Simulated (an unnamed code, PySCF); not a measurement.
Gas-phase reaction (SMILES): C=C1CCCCC1 [methylidenecyclohexane] + 8 [H][H] (H2) → 7 C (CH4); energy of full hydrogenation.

Each molecule is optimised on its own at B3LYP-D3(BJ)/def2-TZVP (unnamed code), one conformer each, not searched for the lowest. Valence correlation only, unless marked. No spin-orbit coupling. No relativistic terms. CBS(X,Y): correlation extrapolated as X^-3; Hartree-Fock from the larger set. [CCSD(T)-MP2]/basis is that difference in the basis named. Thermal terms are rigid-rotor harmonic-oscillator values from B3LYP-D3(BJ) frequencies (PySCF) at 298.15 K and 1 atm. 1 Eh = 627.5095 kcal/mol.

```csv
species,"E, RI-MP2/CBS(aug-cc-pVTZ,aug-cc-pVQZ)+[CCSD(T)-MP2]/aug-cc-pVTZ (unnamed code) (Eh)","E, wB97M-V/def2-TZVPD (unnamed code) (Eh)",H - E (Eh),G - E (Eh)
C=C1CCCCC1,-273.59047,-273.91083,0.18209,0.14437
[H][H] (H2),-1.17524,-1.16077,0.01336,-0.00144
C (CH4),-40.46129,-40.49098,0.04840,0.02728
```

Task: Work out ΔE and ΔH, ΔG, ΔS and the equilibrium constant at 298.15 K at the first level, then ΔH at the second.

Result: 
1. ΔE = [7×(-40.46129)] - [(-273.59047) + 8×(-1.17524)] = -0.23664 Eh = -148.5 kcal/mol at RI-MP2/CBS(aug-cc-pVTZ,aug-cc-pVQZ)+[CCSD(T)-MP2]/aug-cc-pVTZ.
2. The terms H - E add up to 0.04983 Eh, so ΔH = (-0.23664 + (0.04983))×627.5095 = -117.2 kcal/mol.
3. The terms G - E add up to 0.05811 Eh, so ΔG = -112.0 kcal/mol, and ΔS = (0.04983 - (0.05811))×627509.5/298.15 = -17.4 cal/(mol K).
4. log10 K = -ΔG/(RT ln 10) = 82.1, with RT ln 10 = 1.3642 kcal/mol.
5. At wB97M-V/def2-TZVPD the same steps give ΔE = -150.5 and ΔH = -119.3 kcal/mol, a shift of -2.0 from the first level (before rounding).
6. Tabulated enthalpies of formation (C=C1CCCCC1 -6.0 kcal/mol, CRC Handbook; [H][H] (H2) 0.0 kcal/mol, zero by definition; C (CH4) -17.8 kcal/mol, ATcT 1.112) give ΔH = -118.6, so the errors are +1.4 and -0.7 kcal/mol; the tables hold anharmonic motion, scalar relativity, and any other conformers, which both levels lack, and core correlation, which the frozen-core level lacks. G2/97 and CRC values are older and not checked against later work.
